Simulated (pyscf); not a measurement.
## Concerted two-bond exchange: `[SiH3][PH][SiH3]` -> `[SiH3][PH][SiH3]`

Gas phase, singlet surface, charge 0. Bonds broken: Si1–H8, Si3–H4. Bonds formed: Si1–H4, Si3–H8. Optimised with ωB97X-D3(BJ)/def2-SVP in PySCF. Correlated levels are frozen-core, on RHF or UHF. ΔMP2 is the change of the MP2 total energy from the triple- to the quadruple-zeta basis.

Transition state (Å):

```xyz
10

Si    -1.6484     0.5326     0.5081
P      0.4308    -0.0360     1.1138
Si    -0.1793    -0.6013    -0.9650
H     -1.5160    -1.1676     0.0433
H     -2.9760     0.1426     1.0651
H     -1.6978     2.0433     0.4622
H      1.0846     1.1988     0.8156
H     -1.4150     0.5335    -1.1653
H      0.6699     0.2156    -1.9127
H     -0.2877    -1.9320    -1.6303
```

One imaginary mode, 764i cm⁻¹; descent along it reached the two sides named.

```tsv
bond	change	reactant side (Å)	saddle	product side
Si1–H8	breaks	1.492	1.690	3.5
Si3–H4	breaks	1.491	1.767	3.7
Si1–H4	forms	3.7	1.768	1.491
Si3–H8	forms	3.5	1.690	1.492
```

Electronic energies relative to the reactant's lowest minimum found (eV):

| level | barrier | reaction energy | reverse barrier |
|---|---|---|---|
| ωB97X-D3(BJ)/def2-TZVP | 2.71 | 0.00 | 2.71 |
| PBE/def2-TZVP | 2.50 | 0.00 | 2.50 |
| r²SCAN/def2-TZVP | 2.61 | 0.00 | 2.61 |
| B3LYP-D3(BJ)/def2-TZVP | 2.87 | 0.00 | 2.87 |
| PBE0-D3(BJ)/def2-TZVP | 2.60 | 0.00 | 2.60 |
| M06-2X/def2-TZVP | 2.71 | 0.00 | 2.71 |
| ωB97M-D3(BJ)/def2-TZVP | 2.79 | 0.00 | 2.79 |
| HF/def2-TZVP | 3.48 | 0.00 | 3.48 |
| MP2/def2-QZVPP | 2.78 | 0.00 | 2.78 |
| CCSD/def2-TZVPP | 2.95 | 0.00 | 2.95 |
| CCSD(T)/def2-TZVPP | 2.86 | 0.00 | 2.86 |
| CCSD(T)/def2-TZVPP + ΔMP2(QZVPP) | 2.82 | 0.00 | 2.82 |

With CCSD(T)/def2-TZVPP + ΔMP2(QZVPP) energies and thermal terms (ideal gas, 1 atm, RRHO with modes under 100 cm⁻¹ raised to 100, one conformer, R ln 2 for chiral ones without a mode under 150 cm⁻¹), in eV:

| T (K) | ΔH‡ | ΔG‡ | ΔH | ΔG |
|---|---|---|---|---|
| 298 | 2.77 | 2.87 | 0.00 | 0.00 |
| 600 | 2.73 | 3.00 | 0.00 | 0.00 |
| 900 | 2.70 | 3.14 | 0.00 | 0.00 |
| 1200 | 2.68 | 3.29 | 0.00 | 0.00 |

At the saddle there is also a short Si–Si contact that neither side keeps. The same reactants have a lower exit, to SiH₄ + H₂Si=PH (barrier +2.33 eV at ωB97M-D3(BJ)/def2-TZVP, against +2.79 eV here). This is the saddle that the search found; another between the same sides may lie lower. The CCSD(T) − MP2 part came from the unnamed code, without density fitting, on the same reference.
